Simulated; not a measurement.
A run for the program: R-r2SCAN/def2-TZVPPD on H2O (SMILES O) with ghost functions, monomers drawn apart or pushed together. Files ending in .json are basis or fitting sets from the Basis Set Exchange.

Input:
```yaml
crystal:
  periodic: [false, false, false]
  atoms:
    - {symbol: O, position_ang: [-0.22334787, 0.20468888, 4.15636089]}
    - {symbol: H, position_ang: [0.72894622, 0.22486354, 4.00661486]}
    - {symbol: H, position_ang: [-0.42064824, -0.70885131, 4.39079761]}
basis:
  gaussian:
    orbitals: def2-TZVPPD.json
    ghost_atoms:
      - {symbol: B, position_ang: [0.56177470, -0.49259856, -0.14923002]}
      - {symbol: N, position_ang: [-0.51177674, 0.25759647, 0.29739012]}
      - {symbol: H, position_ang: [0.74411189, -0.63784602, -1.31991371]}
      - {symbol: H, position_ang: [1.29521280, -0.98582168, 0.65819076]}
      - {symbol: H, position_ang: [-0.69782859, 0.40530084, 1.28115276]}
      - {symbol: H, position_ang: [-1.16605292, 0.70457595, -0.32372215]}
hamiltonian:
  xc: {name: r2SCAN}
scf: {lower_state_search: off}
```

The head of its log:

```
WARN dft: RAYON_NUM_THREADS=1 ignored (pool sized by the plan → 1); use --threads N
Functional definition: r2SCAN
these checks for a lower state are left out or cut short: stability, starts, cluster_reference, orbital_swaps, neighbouring_geometries, increment
integrals: 0.08 GiB planned
828 factors; their error is unknown
mean field: 0.77 GiB planned
mean field evaluation 1: about -2074.8503 eV, gradient 5.5e1 eV
mean field evaluation 2: about -2060.3437 eV, gradient 1.0e2 eV
```

Predict the final total energy.

-76.4255 hartree.
